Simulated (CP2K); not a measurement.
# [NH4]+ (ammonium), step by step, part 2 of 2

CP2K 2026.2. Earlier steps stand in the parts before.

## 4. Doublet [NH4]2+: energy and gradient at UPBE0/6-31G(d) (spherical functions, lmaxn0 4) (run 4)

mol.inp

```
&GLOBAL
   PROJECT mol
   RUN_TYPE ENERGY_FORCE
   PRINT_LEVEL MEDIUM
&END GLOBAL

&FORCE_EVAL
   METHOD Quickstep
   &DFT
      BASIS_SET_FILE_NAME ./6_31gs.basis
      POTENTIAL_FILE_NAME POTENTIAL
      CHARGE 2
      MULTIPLICITY 2
      SPIN_POLARIZED T
      ! Quickstep
      &QS
         METHOD GAPW
         EPS_DEFAULT 1.0E-10
         LMAXN0 4
      &END QS
      ! plane-wave cutoff in Ry
      &MGRID
         CUTOFF 280
         REL_CUTOFF 50
         NGRIDS 4
      &END MGRID
      ! no periodic images
      &POISSON
         PERIODIC NONE
         POISSON_SOLVER WAVELET
      &END POISSON
      &SCF
         SCF_GUESS ATOMIC
         EPS_SCF 1.0E-06
         MAX_SCF 50
         &OT
            MINIMIZER DIIS
            PRECONDITIONER FULL_ALL
         &END OT
         &OUTER_SCF
            EPS_SCF 1.0E-06
            MAX_SCF 8
         &END OUTER_SCF
      &END SCF
      &XC
         &XC_FUNCTIONAL
            &HYB_GGA_XC_PBEH
            &END HYB_GGA_XC_PBEH
         &END XC_FUNCTIONAL
         ! exact exchange
         &HF
            FRACTION 0.25
            &SCREENING
               EPS_SCHWARZ 1.0E-09
            &END SCREENING
            &MEMORY
               MAX_MEMORY 1750
            &END MEMORY
         &END HF
      &END XC
      &PRINT
         &MOMENTS
            PERIODIC F
            REFERENCE COM
            MAX_MOMENT 1
         &END MOMENTS
         &MO_CUBES
            NLUMO 1
            NHOMO -1
            WRITE_CUBE F
         &END MO_CUBES
         &HIRSHFELD OFF
         &END HIRSHFELD
      &END PRINT
   &END DFT
   &SUBSYS
      &CELL
         ABC 8.6 8.6 8.6
         PERIODIC NONE
      &END CELL
      &COORD
         N      0.000080     0.000050    -0.000010
         H      0.455870    -0.450720     0.805650
         H     -0.977900     0.217540     0.236550
         H      0.024080    -0.637350    -0.808220
         H      0.497880     0.870480    -0.233970
      &END COORD
      &TOPOLOGY
         &CENTER_COORDINATES
         &END CENTER_COORDINATES
      &END TOPOLOGY
      &KIND N
         BASIS_SET 6-31Gs
         POTENTIAL ALL
      &END KIND
      &KIND H
         BASIS_SET 6-31Gs
         POTENTIAL ALL
      &END KIND
   &END SUBSYS
   &PRINT
      &FORCES ON
      &END FORCES
   &END PRINT
&END FORCE_EVAL
```

Launch:

```bash
$ OMP_NUM_THREADS=2 cp2k.psmp mol.inp > mol.out
```

Log:

```text
CP2K| version string:                                       CP2K version 2026.2
[...]
 GLOBAL| Method name                                                        CP2K
[...]
 GLOBAL| Run type                                                   ENERGY_FORCE
[...]
 DFT| Spin unrestricted (spin-polarized) Kohn-Sham calculation               UKS
 DFT| Multiplicity                                                             2
[...]
 DFT| Charge                                                                   2
[...]
 FUNCTIONAL| HYB_GGA_XC_PBEH:
[...]
 QS| Method:                                                                GAPW
[...]
 QS| Density cutoff [a.u.]:                                                140.0
[...]
 QS| Relative density cutoff [a.u.]:                                        25.0
[...]
                             - Atoms:                                          5
[...]
                             - Spherical basis functions:                     22
[...]
 Number of electrons:                                                          5
[...]
     1 OT DIIS     0.15E+00    1.0     0.27686099       -52.7930681699 -5.28E+01
[...]
    18 OT DIIS     0.15E+00    0.6     0.00000085       -55.8463818729  9.83E-10
  *** SCF run converged in    18 steps ***
[...]
  Overlap energy of the core charge distribution:               0.00000045180618
  Self energy of the core charge distribution:                -53.44147257866216
  Core Hamiltonian energy:                                     -5.87804213992360
  Hartree energy:                                              20.21097042040803
  Exchange-correlation energy:                                 -2.56160931987092
  Hartree-Fock Exchange energy:                                -1.84974213294864
[...]
  Dipole moment [Debye]
    X=  0.3022829E-02 Y= -0.1103865E-02 Z=  0.1114438E-02  Total=      0.0034056
[...]
 HOMO - LUMO gap [eV] :    3.952591
 ENERGY| Total FORCE_EVAL ( QS ) energy [hartree]            -55.846381871409754
 FORCES| Atomic forces [hartree/bohr]
 FORCES|   Atom     x               y               z               |f|
 FORCES|      1 -9.59526631E-04  2.00589808E-04 -4.89802526E-04   1.09582578E-03
 FORCES|      2  8.26978176E-02 -3.77046823E-02  3.08912073E-02   9.59939519E-02
 FORCES|      3 -8.03698181E-02  3.82630608E-02 -3.40205468E-02   9.52930590E-02
 FORCES|      4 -2.76275581E-02 -8.60315834E-02 -3.08061665E-02   9.54658850E-02
 FORCES|      5  2.62759412E-02  8.52090291E-02  3.44564392E-02   9.55941940E-02
 FORCES| Sum     1.68559346E-05 -6.35859799E-05  3.11306365E-05
 FORCES| Total atomic force                                       7.27764790E-05
[...]
```

Wall time 69 s (2 threads of Arm Neoverse V1, shared host); peak memory 0.62 GiB.

Run 5 isn't shown in full; the table further down has it.

## 5. Doublet [NH4]2+: energy and forces at UPBE0/6-31G(d) (spherical functions, lmaxn0 6) (run 6)

run.inp

```
&FORCE_EVAL
   METHOD QS
   &DFT
      BASIS_SET_FILE_NAME ./6_31gs.basis
      POTENTIAL_FILE_NAME POTENTIAL
      CHARGE 2
      MULTIPLICITY 2
      LSD T
      &QS
         METHOD GAPW
         EPS_DEFAULT 1.0E-10
         LMAXN0 6
      &END QS
      &MGRID
         CUTOFF 280
         REL_CUTOFF 50
         NGRIDS 4
      &END MGRID
      &POISSON
         PERIODIC NONE
         POISSON_SOLVER WAVELET
      &END POISSON
      &SCF
         SCF_GUESS ATOMIC
         EPS_SCF 1.0E-06
         MAX_SCF 50
         &OT
            MINIMIZER DIIS
            PRECONDITIONER FULL_ALL
         &END OT
         &OUTER_SCF
            EPS_SCF 1.0E-06
            MAX_SCF 8
         &END OUTER_SCF
      &END SCF
      &XC
         &XC_FUNCTIONAL
            &HYB_GGA_XC_PBEH
            &END HYB_GGA_XC_PBEH
         &END XC_FUNCTIONAL
         &HF
            FRACTION 0.25
            &SCREENING
               EPS_SCHWARZ 1.0E-09
            &END SCREENING
            &MEMORY
               MAX_MEMORY 1750
            &END MEMORY
         &END HF
      &END XC
      &PRINT
         &MOMENTS
            PERIODIC F
            REFERENCE COM
            MAX_MOMENT 1
         &END MOMENTS
         &MO_CUBES
            NLUMO 1
            NHOMO -1
            WRITE_CUBE F
         &END MO_CUBES
         &HIRSHFELD OFF
         &END HIRSHFELD
      &END PRINT
   &END DFT
   &SUBSYS
      &CELL
         ABC 8.6 8.6 8.6
         PERIODIC NONE
      &END CELL
      &COORD
         N      0.000080     0.000050    -0.000010
         H      0.455870    -0.450720     0.805650
         H     -0.977900     0.217540     0.236550
         H      0.024080    -0.637350    -0.808220
         H      0.497880     0.870480    -0.233970
      &END COORD
      &TOPOLOGY
         &CENTER_COORDINATES
         &END CENTER_COORDINATES
      &END TOPOLOGY
      &KIND N
         BASIS_SET 6-31Gs
         POTENTIAL ALL
      &END KIND
      &KIND H
         BASIS_SET 6-31Gs
         POTENTIAL ALL
      &END KIND
   &END SUBSYS
   &PRINT
      &FORCES ON
      &END FORCES
   &END PRINT
&END FORCE_EVAL

&GLOBAL
   PROJECT run
   RUN_TYPE ENERGY_FORCE
   PRINT_LEVEL MEDIUM
&END GLOBAL
```

Launch:

```bash
$ OMP_NUM_THREADS=2 cp2k.psmp run.inp > run.out
```

Log:

```text
CP2K| version string:                                       CP2K version 2026.2
 CP2K| Input file name                                                   run.inp

[... 254 lines left out ...]
 POWELL| Error in trust region
[... 20 lines left out ...]
  Exchange-correlation energy:                                 -2.56636308728871
[... 81 lines left out ...]
  Core Hamiltonian energy:                                     -5.87921901535347
[... 51 lines left out ...]
  outer SCF iter =    4 RMS gradient =   0.34E-04 energy =        -55.8436674790
[... 76 lines left out ...]
  Hartree-Fock Exchange energy:                                -2.60977213146567
[... 81 lines left out ...]
  Hartree energy:                                              23.10541049467092
[... 51 lines left out ...]
  outer SCF loop FAILED to converge after    9 iterations or  450 steps
[... 1 line left out ...]
 *******************************************************************************
 *   ___                                                                       *
 *  /   \                                                                      *
 * [ABORT]                                                                     *
 *  \___/     SCF run NOT converged. To continue the calculation regardless,   *
 *    |             please set the keyword IGNORE_CONVERGENCE_FAILURE.         *
 *  O/|                                                                        *
 * /| |                                                                        *
 * / \                                                            qs_scf.F:702 *
 *******************************************************************************

 ===== Routine Calling Stack =====

            4 scf_env_do_scf
            3 qs_energies
            2 qs_forces
            1 CP2K

Program received signal SIGABRT: Process abort signal.
```

It took 4.8 min on 2 threads of Arm Neoverse V1, shared host; peak memory 0.62 GiB.

The run stopped without converging.

## 6. Overview of the runs

```csv
run,level,lmaxn0,iteration cap,partner,energy (Eh),HOMO energy (eV),LUMO energy (eV),largest force (eV/Å),wall time
1,"PBE0/6-31G* (spherical functions, lmaxn0 2)",2,150,base,-56.821653,-22.81,-5.23,0.061,5.4 s
2,"UPBE0/6-31G* (spherical functions, lmaxn0 2)",2,50,cation,-55.846294,-34.15,-30.20,4.939,65 s
3,"PBE0/6-31G* (spherical functions, lmaxn0 4)",4,150,base,-56.821769,-22.81,-5.23,0.065,5.7 s
4,"UPBE0/6-31G* (spherical functions, lmaxn0 4)",4,50,cation,-55.846382,-34.15,-30.20,4.936,69 s
5,"PBE0/6-31G* (spherical functions, lmaxn0 6)",6,150,base,-56.821769,-22.81,-5.23,0.065,5.4 s
6,"UPBE0/6-31G* (spherical functions, lmaxn0 6)",6,50,cation,not converged,–,–,–,4.8 min
```

## 7. What came out

The summary covers parts 1 to 2.

```
                                                                           quantity         value
                                                   run 5, PBE0/6-31G*: total energy  -56.82177 Eh
                                                    run 5, PBE0/6-31G*: HOMO energy     -22.81 eV
                                                    run 5, PBE0/6-31G*: LUMO energy      -5.23 eV
                                                  run 5, PBE0/6-31G*: HOMO–LUMO gap      17.59 eV
                                       run 5, PBE0/6-31G*: largest force on an atom    0.065 eV/Å
vertical ionisation energy (to the doublet dication), PBE0/6-31G* (run 1, lmaxn0 2)     26.541 eV
vertical ionisation energy (to the doublet dication), PBE0/6-31G* (run 3, lmaxn0 4)     26.542 eV
```

**Reading.** At PBE0/6-31G*: removing an electron at fixed nuclei costs 26.54 eV (612 kcal/mol). −ε(HOMO) before ionisation, 22.81 eV, is 3.73 eV below this ionisation energy. At PBE0/6-31G*: the vertical ionisation energy comes to 26.54 eV (2561 kJ/mol). The negative HOMO energy of the first species, 22.81 eV, lies 3.73 eV below that difference. All runs together took 7.3 min, the longest 4.8 min. 1 of the 6 runs did not end normally.
